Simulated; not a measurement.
System: Cl, charge 0, doublet.

Total energies in hartree. Radicals and triplets start from unrestricted determinants; spin-orbit coupling is neglected. Correlated methods leave the cores frozen. No relativity.

| species | HF/aug-cc-pV(T+d)Z | CCSD(T)/aug-cc-pV(T+d)Z | HF/aug-cc-pV(Q+d)Z | CCSD(T)/aug-cc-pV(Q+d)Z | CCSDT(Q)/aug-cc-pV(Q+d)Z |
|---|---|---|---|---|---|
| 1: Cl (doublet) | -459.48609 | -459.67786 | -459.48924 | -459.69589 | -459.69687 |
| 2: Cl+ (triplet) | -459.05338 | -459.20830 | -459.05686 | -459.22203 | -459.22292 |

Work out the first ionisation energy (Cl+ (triplet) against Cl (doublet)) in eV: take Hartree-Fock from aug-cc-pV(Q+d)Z, extrapolate the CCSD(T) correlation energy as X^-3 (X = 3, 4), and add CCSDT(Q) - CCSD(T) in aug-cc-pV(Q+d)Z. 1 hartree = 27.211 eV.


Species 1: correlation (64·(-0.20665) - 27·(-0.19177))/37 = -0.21751; step -0.00098; E1 = -459.48924 + (-0.21751) + (-0.00098) = -459.70773
Species 2: correlation (64·(-0.16517) - 27·(-0.15492))/37 = -0.17265; step -0.00089; E2 = -459.05686 + (-0.17265) + (-0.00089) = -459.23040
-1·E1 +1·E2 = 0.47733 hartree = 12.99 eV. Measured: 12.97 eV (NIST values in pymatgen's periodic table), between the lowest fine-structure levels. The composite differs from it by +0.02 eV; core, relativistic and spin-orbit terms are not in it.
